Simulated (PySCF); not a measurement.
Metal–ligand bonds in Zn(OCH3)1–Y. Gas-phase values, no solvent. One relaxed conformer stands for each flexible species; it need not be the lowest. Multiplicities are imposed; where one is given, others were not computed. Quantity: electronic energy of homolysis of the metal–ligand bond (relaxed doublet parts, no counterpoise, zero-point or spin–orbit term). Level 1: PBE-D3(BJ)/def2-TZVP // BP86-D3(BJ)/def2-SVP (PySCF). Level 2: B3LYP-D3(BJ)/def2-TZVP // BP86-D3(BJ)/def2-SVP (PySCF). B3LYP has the VWN-RPA correlation part, as in Gaussian.

| case | level 1 (kcal/mol) | level 2 (kcal/mol) |
|---|---|---|
| N(CH3)2: [Zn(OCH3)(N(CH3)2)] | 64.7 | 62.4 |
| CH3: [Zn(OCH3)(CH3)] | 75.4 | 71.9 |
| OCH3: [Zn(OCH3)2] | 79.1 | 77.4 |
| NH2: [Zn(OCH3)(NH2)] | 83.5 | withheld |
| SH: [Zn(OCH3)(SH)] | 83.9 | 80.3 |

Q: Fit level 2 = a + b·x to the 4 complete rows by least squares, with x = level 1 in kcal/mol. Give a, b and the rms residual, and predict the withheld value.

A: Means of the 4 rows: x̄ = 75.775, ȳ = 73 kcal/mol. Σ(x − x̄)² = 199.87 and Σ(x − x̄)(y − ȳ) = 191.75, so b = 0.959 and a = ȳ − b·x̄ = 0.33 kcal/mol. The rms residual is 0.75 kcal/mol. At x = 83.5 the line gives 80.4 kcal/mol. The run for NH2: [Zn(OCH3)(NH2)] gave 79.4 kcal/mol, so the line is off by 1.0 kcal/mol, within twice the rms residual.

Codes: PySCF.
